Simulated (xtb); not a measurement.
C2H3O, quartet, at a GFN2-xTB geometry of the parent state (a state made from the parent by changing its charge; the spin is typed, not shown lowest).

Input for xtb:
```
$ xtb mol.xyz --gfn 2 --chrg 0 --uhf 3 --json

# file mol.xyz
6

O      1.20222232     0.35798886     0.02041500
C     -0.02392463     0.67055660    -0.01272229
C     -0.96955705    -0.66523219    -0.00962122
H     -0.42231874    -1.62047315     0.01999328
H     -1.63707983    -0.62162665     0.85936536
H     -1.59748991    -0.65375760    -0.90861757
```

Problem. What does this run give for the partial charges in atom order, dipole moment, total energy?

Solution. 
| Item | Result |
|---|---|
| partial charges in atom order | O1 -0.25, C2 0.03, C3 -0.07, H4 0.11, H5 0.09, H6 0.09 |
| dipole moment | 3.56 D |
| total energy | -9.5555 Eh |
